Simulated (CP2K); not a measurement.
**SiO2 (silicon dioxide molecule) at PM6**

What is the energy change on altering one bond length of SiO2 (silicon dioxide molecule) at PM6? 

The calculation is run with CP2K 2026.2.

9 further runs of the same task are left out: 7 that didn't finish, 2 set aside as unsound or not needed.

### 1 Starting point

SiO2: 3 atoms, total charge 0, spin state singlet. As SMILES, `O=[Si]=O`. The coordinates come from a PBE0-D4/def2-TZVP relaxation.

Bond lengths: O1–Si2 1.506 Å, Si2–O3 1.506 Å. Angles: O1–Si2–O3 180.0°.

### 2 The energy at PM6

The input, job.inp:

```
&FORCE_EVAL
    METHOD QUICKSTEP
    &DFT
        &QS
            METHOD PM6
            EPS_DEFAULT 1.0E-10
            &SE
                &COULOMB
                    CUTOFF [angstrom] 50
                    RC_RANGE [angstrom] 0
                &END COULOMB
                &EXCHANGE
                    CUTOFF [angstrom] 50
                    RC_RANGE [angstrom] 0
                &END EXCHANGE
            &END SE
        &END QS
        &POISSON
            PERIODIC NONE
            POISSON_SOLVER ANALYTIC
        &END POISSON
        &SCF
            SCF_GUESS ATOMIC
            EPS_SCF 1.0E-06
            MAX_SCF 40
            &OT
                MINIMIZER DIIS
                PRECONDITIONER FULL_SINGLE_INVERSE
            &END OT
            &OUTER_SCF
                EPS_SCF 1.0E-06
                MAX_SCF 5
            &END OUTER_SCF
        &END SCF
        &PRINT
            &MOMENTS
                PERIODIC F
                REFERENCE COM
                MAX_MOMENT 1
            &END MOMENTS
            &MO_CUBES
                NLUMO 3
                NHOMO -1
                WRITE_CUBE F
            &END MO_CUBES
            &HIRSHFELD OFF
            &END HIRSHFELD
        &END PRINT
    &END DFT
    &SUBSYS
        &CELL
            ABC 11.4 12.5 11
            PERIODIC NONE
        &END CELL
        &COORD
            O      0.697730     1.229600     0.518760
            Si    -0.000010     0.000000     0.000000
            O     -0.697730    -1.229610    -0.518760
        &END COORD
        &TOPOLOGY
            &CENTER_COORDINATES
            &END CENTER_COORDINATES
        &END TOPOLOGY
    &END SUBSYS
&END FORCE_EVAL

&GLOBAL
    PROJECT_NAME job
    RUN_TYPE ENERGY
    PRINT_LEVEL MEDIUM
&END GLOBAL
```

Run with:

```bash
$ OMP_NUM_THREADS=1 cp2k.psmp -i job.inp -o job.out
```

Standard output:

```text
CP2K| version string:                                       CP2K version 2026.2
[...]
 GLOBAL| Method name                                                        CP2K
[...]
 GLOBAL| Run type                                                         ENERGY
[...]
                             - Atoms:                                          3
[...]
                             - Spherical basis functions:                     17
[...]
 Number of electrons:                                                         16
[...]
     1 OT DIIS     0.80E-01    0.0     0.38984954       -21.2084726889 -2.12E+01
[...]
     7 OT DIIS     0.80E-01    0.0     0.00000065       -24.0631731690 -1.64E-10
  *** SCF run converged in     7 steps ***
  Core-core repulsion energy [eV]:                            458.40168918739226
  Core Hamiltonian energy [eV]:                             -1114.73304193375884
  Two-electron integral energy [eV]:                            3.07822167509304
  Electronic energy [eV]:                                   -1113.19393109621228
  Total energy [eV]:                                         -654.79224190882019
  Atomic reference energy [eV]:                               652.54838334564010
  Heat of formation [kcal/mol]:                               -51.74461182394704
[...]
 SE_DIPOLE| Moment [Debye]          0.00008268      -0.00006936      -0.00000863
 SE_DIPOLE| Derivative [a.u.]       0.00000000       0.00000000       0.00000000
 *** WARNING in qs_scf_post_se.F:140 :: Printing of MO cube files not ***
 *** implemented for Semi-Empirical method.                           ***
 ENERGY| Total FORCE_EVAL ( QS ) energy [hartree]            -24.063173169013780
[...]
```

Run time: 0.58 s. Hardware: 1 thread of Arm Neoverse V1, shared host.

### 3 The distorted shape at the same level

The input, qs.inp:

```
&GLOBAL
  PROJECT_NAME qs
  RUN_TYPE ENERGY
  PRINT_LEVEL MEDIUM
&END GLOBAL
&FORCE_EVAL
  METHOD Quickstep
  &DFT
    &QS
      METHOD PM6
      EPS_DEFAULT 1.0E-10
      &SE
        &COULOMB
          CUTOFF [angstrom] 50
          RC_RANGE [angstrom] 0
        &END COULOMB
        &EXCHANGE
          CUTOFF [angstrom] 50
          RC_RANGE [angstrom] 0
        &END EXCHANGE
      &END SE
    &END QS
    &POISSON
      PERIODIC NONE
      POISSON_SOLVER ANALYTIC
    &END POISSON
    &SCF
      SCF_GUESS ATOMIC
      EPS_SCF 1.0E-06
      MAX_SCF 40
      &OT
        MINIMIZER DIIS
        PRECONDITIONER FULL_SINGLE_INVERSE
      &END OT
      &OUTER_SCF
        EPS_SCF 1.0E-06
        MAX_SCF 5
      &END OUTER_SCF
    &END SCF
    &PRINT
      &MOMENTS
        PERIODIC F
        REFERENCE COM
        MAX_MOMENT 1
      &END MOMENTS
      &MO_CUBES
        NLUMO 3
        NHOMO -1
        WRITE_CUBE F
      &END MO_CUBES
      &HIRSHFELD OFF
      &END HIRSHFELD
    &END PRINT
  &END DFT
  &SUBSYS
    &CELL
      ABC 11.6 12.8 11.2
      PERIODIC NONE
    &END CELL
    &COORD
      O      0.907039     1.598457     0.674378
      Si    -0.000010     0.000000     0.000000
      O     -0.697730    -1.229610    -0.518760
    &END COORD
    &TOPOLOGY
      &CENTER_COORDINATES
      &END CENTER_COORDINATES
    &END TOPOLOGY
  &END SUBSYS
&END FORCE_EVAL
```

Run with:

```bash
$ OMP_NUM_THREADS=1 cp2k.psmp -i qs.inp > qs.out 2>&1
```

Standard output:

```text
CP2K| version string:                                       CP2K version 2026.2
[...]
 GLOBAL| Method name                                                        CP2K
[...]
 GLOBAL| Run type                                                         ENERGY
[...]
                             - Atoms:                                          3
[...]
                             - Spherical basis functions:                     17
[...]
 Number of electrons:                                                         16
[...]
     1 OT DIIS     0.80E-01    0.0     0.36775081       -21.5430884349 -2.15E+01
[...]
    12 OT DIIS     0.80E-01    0.0     0.00000053       -23.9407213971 -4.07E-11
  *** SCF run converged in    12 steps ***
  Core-core repulsion energy [eV]:                            417.11714093331273
  Core Hamiltonian energy [eV]:                             -1111.05960692659642
  Two-electron integral energy [eV]:                           84.96461250808228
  Electronic energy [eV]:                                   -1068.57730067255534
  Total energy [eV]:                                         -651.46015973924239
  Atomic reference energy [eV]:                               652.54838334564010
  Heat of formation [kcal/mol]:                                25.09503451540963
[...]
 SE_DIPOLE| Moment [Debye]          1.33222254       2.34753019       0.99042124
 SE_DIPOLE| Derivative [a.u.]       0.00000000       0.00000000       0.00000000
 *** WARNING in qs_scf_post_se.F:140 :: Printing of MO cube files not ***
 *** implemented for Semi-Empirical method.                           ***
 ENERGY| Total FORCE_EVAL ( QS ) energy [hartree]            -23.940721397095722
[...]
```

Wall time 0.6 s (1 thread of Arm Neoverse V1, shared host).

### 4 Results

Level: PM6.

```
                                                          quantity           value
                                         first shape: total energy    -24.06317 Eh
                                        first shape: dipole moment          0.00 D
                                    first shape: heat of formation  -51.7 kcal/mol
                                     distorted shape: total energy    -23.94072 Eh
                                    distorted shape: dipole moment          2.88 D
                                distorted shape: heat of formation   25.1 kcal/mol
energy change with the O1–Si2 bond stretched from 1.506 to 1.958 Å        3.332 eV
```

What this shows: With the O1–Si2 bond stretched from 1.506 to 1.958 Å the energy rises by 3.33 eV (77 kcal/mol). The first shape isn't relaxed at this level, so the change isn't measured from a minimum.
